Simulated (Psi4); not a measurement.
**[SF3]+ (SMILES F[S+](F)F) at PBE/6-311+G(d,p)**

Aim: the vertical ionisation energy of [SF3]+ at PBE/6-311+G**, from 2 runs. 

The results are computed with Psi4 1.11.

4 further runs of the same task are left out: 4 that didn't finish.

### Step 1. The molecule

The species is [SF3]+ (4 atoms), meant as a singlet with charge +1. SMILES: `F[S+](F)F`. The shape is that of a PBE0-D4/def2-TZVP optimisation.

Bond lengths: F1–S2 1.503 Å, S2–F3 1.503 Å, S2–F4 1.503 Å. Angles: F1–S2–F3 99.6°, F1–S2–F4 99.6°, F3–S2–F4 99.6°.

### Step 2. Energy and forces at PBE/6-311+G(d,p)

calc.inp

```
memory 2.2 GB

molecule m {
  1 1
  F
  S 1 1.502638
  F 2 1.502643 1 99.62632
  F 2 1.502646 1 99.62676 3 101.58456
  symmetry c1
  no_reorient
  no_com
}

set {
  reference            rks
  puream               true
  e_convergence        1e-09
  d_convergence        1e-08
  scf_type             pk
  dft_radial_points    99
  dft_spherical_points 590
}

energy_value, wavefunction = gradient('pbe/6-311+G**', return_wfn=True)
print_variables()
```

Launch:

```console
$ psi4 -i calc.inp -o calc.out -n 1
```

calc.out:

```text
[...]
  Running in c1 symmetry.
[...]
  Nuclear repulsion =  208.144180087030321
[...]
  Multiplicity = 1
[...]
  Nalpha       = 21
  Nbeta        = 21
[...]
    Number of basis functions: 96
[...]
   @RKS iter   1:  -696.84614579350409    8.38025e-01   6.30238e-03 DIIS/ADIIS
[...]
   @RKS iter  10:  -696.94990673330221   -5.22959e-12   4.83024e-09 DIIS
[...]
    Orbital Energies [Eh]
    ---------------------
    Doubly Occupied:
       1A    -88.613035     2A    -24.632361     3A    -24.632358
       4A    -24.632357     5A     -8.228650     6A     -6.250657
       7A     -6.250657     8A     -6.240148     9A     -1.580695
      10A     -1.491060    11A     -1.491058    12A     -1.016046
      13A     -0.871019    14A     -0.871018    15A     -0.835037
      16A     -0.760831    17A     -0.760829    18A     -0.716440
      19A     -0.716439    20A     -0.697973    21A     -0.648355
[...]
  @RKS Final Energy:  -696.94990673330221
   => Energetics <=
    Nuclear Repulsion Energy =            208.1441800870303211
    One-Electron Energy =               -1366.2627408112280136
    Two-Electron Energy =                 517.5509428379236851
    DFT Exchange-Correlation Energy =     -56.3822888470281498
    Empirical Dispersion Energy =           0.0000000000000000
    VV10 Nonlocal Energy =                  0.0000000000000000
    Total Energy =                       -696.9499067333022140
[...]
 Multipole Moments:
 ------------------------------------------------------------------------------------
     Multipole            Electronic (a.u.)      Nuclear  (a.u.)        Total (a.u.)
 ------------------------------------------------------------------------------------
 L = 1.  Multiply by 2.5417464519 to convert [e a0] to [Debye]
 Dipole X            :          0.0103843           -0.5001891           -0.4898049
 Dipole Y            :         -0.0084748            0.4080562            0.3995814
 Dipole Z            :         -0.0071657            0.3446739            0.3375083
 Magnitude           :                                                    0.7165793
[...]
  -Total Gradient:
     Atom            X                  Y                   Z
    ------   -----------------  -----------------  -----------------
       1        0.002161849215    -0.001721849377     0.048844262848
       2        0.042226297805    -0.034448744537    -0.029103433979
       3        0.002194736476     0.047906760938    -0.009915635727
       4       -0.046519791243    -0.011696554267    -0.009939222660
[...]
```

Wall time 11 s (1 thread of Intel Xeon Platinum 8488C (Sapphire Rapids), shared host); peak memory 0.86 GiB.

### Step 3. Doublet [SF3]2+: the energy at UPBE/6-311+G(d,p)

calc.dat

```
memory 2200 mb

molecule mol {
  2 2
  F      0.623020     0.191030     1.167760
  S      0.432770    -0.058560    -0.301740
  F     -0.545420    -1.197460    -0.238600
  F     -0.510370     1.064990    -0.627420
  symmetry c1
}

set {
  basis 6-311+G**
  reference uks
  puream true
  e_convergence 1e-09
  d_convergence 1e-08
  scf_type pk
  dft_radial_points 99
  dft_spherical_points 590
  maxiter 100
}

E, wfn = energy('pbe', return_wfn=True)
oeprop(wfn, 'QUADRUPOLE', 'DIPOLE', 'MULLIKEN_CHARGES')
```

Launch:

```console
$ psi4 calc.dat calc.out -n 1
```

calc.out:

```text
[...]
  Running in c1 symmetry.
[...]
  Nuclear repulsion =  208.144192226354278
[...]
  Multiplicity = 2
[...]
  Nalpha       = 21
  Nbeta        = 20
[...]
    Number of basis functions: 96
[...]
   @UKS iter   1:  -695.98735642099268    1.69681e+00   6.42196e-03 ADIIS/DIIS
[...]
   @UKS iter  13:  -696.14434999020909   -1.13687e-11   7.40420e-09 DIIS
[...]
   @S^2 Observed:                7.521529666E-01
[...]
    Orbital Energies [Eh]
    ---------------------
    Alpha Occupied:
       1A    -88.999035     2A    -24.983283     3A    -24.983280
       4A    -24.983280     5A     -8.607237     6A     -6.628308
       7A     -6.628308     8A     -6.626180     9A     -1.914549
      10A     -1.824459    11A     -1.824458    12A     -1.352870
      13A     -1.197888    14A     -1.197887    15A     -1.169116
      16A     -1.082653    17A     -1.082651    18A     -1.037494
      19A     -1.037494    20A     -1.015421    21A     -1.009564
    Alpha Virtual:
      22A     -0.719121    23A     -0.719120    24A     -0.611654
      25A     -0.395033    26A     -0.322851    27A     -0.311212
[...]
  @UKS Final Energy:  -696.14434999020909
   => Energetics <=
    Nuclear Repulsion Energy =            208.1441922263542779
    One-Electron Energy =               -1351.6796496778692926
    Two-Electron Energy =                 503.3006400217147984
    DFT Exchange-Correlation Energy =     -55.9095325604089410
    Empirical Dispersion Energy =           0.0000000000000000
    VV10 Nonlocal Energy =                  0.0000000000000000
    Total Energy =                       -696.1443499902090934
[...]
 Multipole Moments:
 ------------------------------------------------------------------------------------
     Multipole            Electronic (a.u.)      Nuclear  (a.u.)        Total (a.u.)
 ------------------------------------------------------------------------------------
 L = 1.  Multiply by 2.5417464519 to convert [e a0] to [Debye]
 Dipole X            :          0.2418981            0.5966121            0.8385102
 Dipole Y            :         -0.0327314           -0.0807302           -0.1134616
 Dipole Z            :         -0.1686591           -0.4159756           -0.5846347
 Magnitude           :                                                    1.0284798
 L = 2.  Multiply by 1.3450342976 to convert [e a0^2] to [Debye ang]
 Quadrupole XX       :        -53.8344905           40.3550415          -13.4794491
 Quadrupole XY       :         -5.9824997            6.0009394            0.0184398
[...]
  Mulliken Charges: (a.u.)
   Center  Symbol    Alpha    Beta     Spin     Total
       1     F     4.48612  4.29450  0.19162  0.21938
       2     S     7.54163  7.11651  0.42512  1.34186
       3     F     4.48612  4.29450  0.19163  0.21938
       4     F     4.48613  4.29449  0.19163  0.21938
   Total alpha = 21.00000, Total beta = 20.00000, Total charge =  2.00000
    Psi4 run time: 0:00:11.59
```

Run time: 13 s. Hardware: 1 thread of Intel Xeon Platinum 8488C (Sapphire Rapids), shared host; peak memory 0.86 GiB.

### Step 4. What came out

Level: PBE/6-311+G**.

| quantity | value |
| --- | --- |
| singlet [SF3]+: total energy | -696.94991 Eh |
| singlet [SF3]+: HOMO energy | -17.64 eV |
| singlet [SF3]+: LUMO energy | -10.29 eV |
| singlet [SF3]+: HOMO–LUMO gap | 7.35 eV |
| singlet [SF3]+: largest force on an atom | 3.177 eV/Å |
| doublet [SF3]2+: total energy | -696.14435 Eh |
| doublet [SF3]2+: HOMO energy (highest over α and β) | -27.46 eV |
| doublet [SF3]2+: LUMO energy (lowest over α and β) | -26.18 eV |
| doublet [SF3]2+: ⟨S²⟩ | 0.752 |
| vertical ionisation energy (to the doublet dication) | 21.920 eV |

In words: Removing an electron at fixed nuclei costs 21.92 eV (505 kcal/mol). The largest force (singlet [SF3]+) is 3.18 eV/Å: the shape isn't a stationary point for this species at this level. The negative HOMO energy of the first species, 17.64 eV, lies 4.28 eV below that difference.
